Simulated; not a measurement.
# α-phase S: band gap by level of theory

No measured value is used here.

```json
[
 {"level (code)": "LDA", "value (eV)": "1.60 (indirect)"},
 {"level (code)": "BLYP", "value (eV)": "3.01"},
 {"level (code)": "r²SCAN+SOC", "value (eV)": "2.49"},
 {"level (code)": "B3LYP (VWN-RPA form)", "value (eV)": "3.64"},
 {"level (code)": "HSE06+SOC", "value (eV)": "3.27"},
 {"level (code)": "r²SCAN0", "value (eV)": "4.13"}
]
```

Computed values are for a static lattice.  BLYP, B3LYP (VWN-RPA form): the PAW data were made under another functional than the one run. BLYP, r²SCAN+SOC, B3LYP (VWN-RPA form), HSE06+SOC, r²SCAN0: the gap is read on the k mesh or supercell of the run alone and can be too large. BLYP: the relaxation could not lower the start's symmetry, so the cell can be a saddle point above a distorted one. Values are at the r²SCAN cell; LDA at the level's own equilibrium cell; BLYP at the cell where its own relaxation ended. BLYP was run without a dispersion correction and hardly binds the S₈ rings, so that cell is swollen far beyond the others, and its gap is that of nearly separate rings, not of the crystal at its normal density. Cutoffs and k meshes differ between the levels. The program's density-functional and Hartree–Fock values are scalar-relativistic unless marked +SOC, with PAW data made under PBE.

The program is a code for electronic structure.
